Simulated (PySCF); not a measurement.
# triplet FNa at 6 levels

We compute a comparison of 6 runs (RPA/STO-6G, RPA@PBE/STO-6G, NEVPT2(4,4)/STO-6G, ROCCSD(T)/STO-6G, UCCSD(T)/STO-6G, FCI/STO-6G) of triplet FNa. 

The results are computed with PySCF 2.14.0.

### 1 The molecule

FNa has 2 atoms, charge 0, and is taken as a triplet. SMILES of the parent species: `[F][Na]`. Geometry: relaxed at PBE0-D4/def2-TZVP. That shape belongs to the parent species and isn't relaxed for this state.

Bond lengths: F1–Na2 1.922 Å.

### 2 The energy at RPA/STO-6G (run 1)

The input, calc.py:

```python
from pyscf import gto
from pyscf.gw.urpa import URPA

mol = gto.M(
    atom=[
    ('F', (-0.804100, 0.240100, -0.422400)),
    ('Na', (0.833600, -0.300300, 0.426500)),
],
    verbose=4,
    basis='sto-6g',
    max_memory=1860,
    charge=0,
    spin=2,
)

hf = mol.UHF()
hf.conv_tol = 1e-10
hf.kernel()
if not hf.converged:
    hf = hf.newton().run(hf.mo_coeff, hf.mo_occ)

rpa = URPA(hf, frozen=2)
rpa.kernel()
e_exx = hf.e_tot
etot = e_exx + rpa.e_corr
print('Final energy', etot)
```

The run is started by

```
$ OMP_NUM_THREADS=1 python calc.py
```

The log of the run:

```text
PySCF version 2.14.0

[... 36 lines left out ...]
WARN: beta  nocc = 9  HOMO -0.675088218723465 >= LUMO -0.675088218723464
[... 1 line left out ...]
WARN: HOMO 0.238557528863319 >= LUMO -0.675088218723464
[... 34 lines left out ...]
converged SCF energy = -259.926892113602  <S^2> = 2.000487  2S+1 = 3.0003246
[... 7 lines left out ...]
WARN: Even tempered Gaussians are generated as DF auxbasis for  F Na
[... 10 lines left out ...]
Final energy -259.9873515535164
```

Run time: 1.1 s. Hardware: 1 thread of Intel Xeon Platinum 8259CL at 2.50GHz (Skylake/Cascade Lake), shared host; peak memory 0.12 GiB.

### 3 The energy at RPA@PBE/STO-6G (run 2)

The input, input.py:

```python
from pyscf import gto, dft
from pyscf.gw.urpa import URPA

mol = gto.Mole()
mol.atom = 'F -0.804100 0.240100 -0.422400; Na 0.833600 -0.300300 0.426500'
mol.max_memory = 1860
mol.spin = 2
mol.verbose = 3
mol.basis = 'sto-6g'
mol.charge = 0
mol.build()

mf = dft.UKS(mol)
mf.xc = 'pbe'
mf.grids.level = 5
mf.conv_tol = 1e-10
mf.kernel()
if not mf.converged:
    mf = mf.newton().run(mf.mo_coeff, mf.mo_occ)

rpa = URPA(mf, frozen=2)
rpa.kernel()
e_exx = mf.to_hf().energy_tot(mf.make_rdm1())
e_final = e_exx + rpa.e_corr
print('E = %.10f Eh' % e_final)
```

The run is started by

```
$ OMP_NUM_THREADS=1 python input.py
```

The log of the run:

```text
WARN: HOMO 0.0900568237617966 >= LUMO -0.460878581417355

WARN: HOMO 0.299434234101943 >= LUMO -0.156056042774564

WARN: HOMO 0.301626895706327 >= LUMO -0.161586087485779

WARN: HOMO 0.301025151501326 >= LUMO -0.16179033386522

WARN: HOMO 0.300991556833751 >= LUMO -0.16139706456258

WARN: HOMO 0.300993643839673 >= LUMO -0.161413801697575

WARN: HOMO 0.300993474472428 >= LUMO -0.161413237458362

WARN: HOMO 0.300993473559734 >= LUMO -0.161413243797527

converged SCF energy = -260.420290744745  <S^2> = 2.0002181  2S+1 = 3.0001454

WARN: Even tempered Gaussians are generated as DF auxbasis for  Na F

E(URPA) = -260.033382401125  E_corr = -0.112860270284732  E_hf = -259.92052213084
E = -260.0335925531 Eh
```

Wall time 2.9 s (1 thread of Intel Xeon Platinum 8259CL at 2.50GHz (Skylake/Cascade Lake), shared host); peak memory 0.17 GiB.

### 4 A single-point energy at NEVPT2(4,4)/STO-6G (run 3)

The input, mol.xyz:

```xyz
2
FNa
F     -0.804100     0.240100    -0.422400
Na     0.833600    -0.300300     0.426500
```

The input, job.py:

```python
import numpy
from pyscf import gto, scf, mp, mcscf, mrpt

molecule = gto.M(
    atom='mol.xyz',
    verbose=3,
    charge=0,
    basis='sto-6g',
    max_memory=1860,
    spin=2,
)

hf = molecule.ROHF()
hf.conv_tol = 1e-10
hf.kernel()
if not hf.converged:
    hf = hf.newton().run(hf.mo_coeff, hf.mo_occ)

pt = mp.MP2(scf.addons.convert_to_uhf(hf)).run()
noons, natorbs = mcscf.addons.make_natural_orbitals(pt)
print('natural occupations', numpy.round(noons[:40], 4))
cas = mcscf.CASSCF(hf, 4, 4)
cas.fix_spin_(ss=2.0)
cas.natorb = True
cas.kernel(natorbs)
e_pt2 = mrpt.NEVPT(cas).kernel()
e_final = cas.e_tot + e_pt2
print(f'total energy: {e_final:.8f} hartree')
```

The run is started by

```
$ OMP_NUM_THREADS=1 python job.py
```

The log of the run:

```text
converged SCF energy = -259.926554727532
E(UMP2) = -259.967171536524  E_corr = -0.0406168089919153
E(SCS-UMP2) = -259.965495611973  E_corr = -0.0389408844404533
natural occupations [2.     2.     1.9999 1.9999 1.9995 1.9988 1.9946 1.9942 1.9942 1.0011
 1.     0.0059 0.0059 0.0057]
CASSCF energy = -259.930993375107
CASCI E = -259.930993375107  E(CI) = -6.11953980376683  S^2 = 2.0000000
Sr    (-1)',   E = -0.00001726887036
Si    (+1)',   E = -0.00246560418414
Sijrs (0)  ,   E = -0.01482666986992
Sijr  (+1) ,   E = -0.00392297149057
Srsi  (-1) ,   E = -0.00007497659795
Srs   (-2) ,   E = -0.00005177752498
Sij   (+2) ,   E = -0.00019253602384
Sir   (0)' ,   E = -0.01671885749788
Nevpt2 Energy = -0.038270662059655
total energy: -259.96926404 hartree
```

Run time: 1.1 s. Hardware: 1 thread of Intel Xeon Platinum 8259CL at 2.50GHz (Skylake/Cascade Lake), shared host; peak memory 0.12 GiB.

Runs 4 to 5 aren't shown in full; the table further down has their settings and results.

### 5 A single-point energy at FCI/STO-6G (run 6)

The input, job.py:

```python
from pyscf import gto, scf, mcscf

mol = gto.Mole()
mol.atom = [
    ('F', (-0.804100, 0.240100, -0.422400)),
    ('Na', (0.833600, -0.300300, 0.426500)),
]
mol.spin = 2
mol.basis = 'sto-6g'
mol.charge = 0
mol.verbose = 3
mol.max_memory = 1860
mol.build()

hf = scf.ROHF(mol)
hf.conv_tol = 1e-10
hf.kernel()
if not hf.converged:
    hf = hf.newton().run(hf.mo_coeff, hf.mo_occ)

cas = mcscf.CASCI(hf, hf.mo_coeff.shape[-1] - 2, (mol.nelec[0] - 2, mol.nelec[1] - 2))  # full CI above the frozen core
cas.fix_spin_(ss=2.0)
cas.kernel()
energy = cas.e_tot
print('E(%s) = %.9f' % ('FCI', energy))
```

The run is started by

```
$ OMP_NUM_THREADS=1 python job.py
```

The log of the run:

```text
converged SCF energy = -259.926554727532
CASCI E = -259.970668350335  E(CI) = -87.7048197545447  S^2 = 2.0000000
E(FCI) = -259.970668350
```

Wall time 2.4 s (1 thread of Intel Xeon Platinum 8259CL at 2.50GHz (Skylake/Cascade Lake), shared host); peak memory 0.15 GiB.

### 6 The series

| run | level | integration grid | energy (Eh) | dipole moment (D) of the reference | correlation energy (mEh) | ⟨S²⟩ | wall time |
| --- | --- | --- | --- | --- | --- | --- | --- |
| 1 | RPA/STO-6G | – | -259.987352 | 1.46 | -60.5 | 2.000 | 1.1 s |
| 2 | RPA@PBE/STO-6G | 5 | -260.033593 | 1.50 | -112.9 | 2.000 | 2.9 s |
| 3 | NEVPT2(4,4)/STO-6G | – | -259.969264 | 1.46 | – | – | 1.1 s |
| 4 | ROCCSD(T)/STO-6G | – | -259.970797 | 1.46 | -44.2 | 2.000 | 1.3 s |
| 5 | UCCSD(T)/STO-6G | – | -259.970798 | 1.46 | -43.9 | 2.000 | 1.4 s |
| 6 | FCI/STO-6G | – | -259.970668 | 1.46 | -44.1 | – | 2.4 s |

### 7 What came out

```
                                          quantity          value
                               run 6: total energy  -259.97067 Eh
       run 6: dipole moment (Hartree–Fock density)         1.46 D
run 6: correlation energy (2 core orbitals frozen)      -44.1 mEh
```

Against full CI in this basis: NEVPT2(4,4) +1.4 mEh; ROCCSD(T) -0.1 mEh; UCCSD(T) -0.1 mEh. All runs together took 10 s, the longest 2.9 s.
